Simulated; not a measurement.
System: fcc Ni. Method: PBE (plane waves, PAW).

Settings: plane-wave cutoff 500 eV, 36×36×36 k mesh, Fermi–Dirac smearing 0.1 eV, spin-polarised with parallel moments, scalar-relativistic PAW data made under PBE.

Cell (relaxed at this level):

```
CELL_PARAMETERS angstrom
      0.00000     1.76024     1.76024
      1.76024     0.00000     1.76024
      1.76024     1.76024     0.00000
ATOMIC_POSITIONS crystal
  Ni 0.00000 0.00000 0.00000
```

Problem. Give the computed magnetic moment per atom (the cell's total over its atoms).

Solution. 
- magnetic moment per atom (the cell's total over its atoms) = 0.63 μB

The run finds no gap.

Note: the magnetic order was assumed, not searched for or taken from measurement.

Moments are spin moments.

The computed numbers hold no vibrational or temperature effects.
